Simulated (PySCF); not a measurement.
C5H8.
Atom-mapped SMILES: `[CH:1]#[C:2][CH2:3][CH2:4][CH3:5]` (hydrogens: H6 on C1; H7, H8 on C3; H9, H10 on C4; H11, H12, H13 on C5)

The geometry is computed with GFN2-xTB (gas phase).

(1) List the bond lengths, angles and torsions at this level.

Results:

(1) 
```tsv
bond	length (bohr)	order
C1≡C2	2.261	triple
C2–C3	2.737	single
C3–C4	2.896	single
C4–C5	2.879	single
C1–H6	1.982	single
C3–H7, C3–H8	2.068	single
C4–H9, C4–H10	2.064	single
C5–H11, C5–H12, C5–H13	2.056	single
```

Bonds in one row agree within 0.02 bohr and their mean is given. Orders are formal, as drawn. A selection of angles:
```tsv
angle	degrees
C2–C1–H6	179.2
C1–C2–C3	178.9
C2–C3–C4	111.6
C2–C3–H7	108.9
C4–C3–H7	109.7
H7–C3–H8	108.1
C3–C4–C5	111.2
C3–C4–H9	109.2
C5–C4–H9	109.7
H9–C4–H10	107.7
C4–C5–H11	110.6
H11–C5–H12	108.3
```

Dihedral angles: C2–C3–C4–C5 180° (antiperiplanar).

The C–C distances run from 1.196 Å (C1≡C2, drawn triple) to 1.533 Å (C3–C4, drawn single), a spread of 0.337 Å. The 5 heavy atoms lie in one plane (0.000 Å rms).

Point group: Cs (tolerance 0.08 Å). No GFN2-xTB frequencies stand behind this structure, so it isn't proved a minimum. One conformer, not necessarily the lowest.

Cost: the B3LYP/pcJ-1 indirect spin-spin coupling run behind this (13 atoms in its input) took 16 s on one thread (processor not recorded).
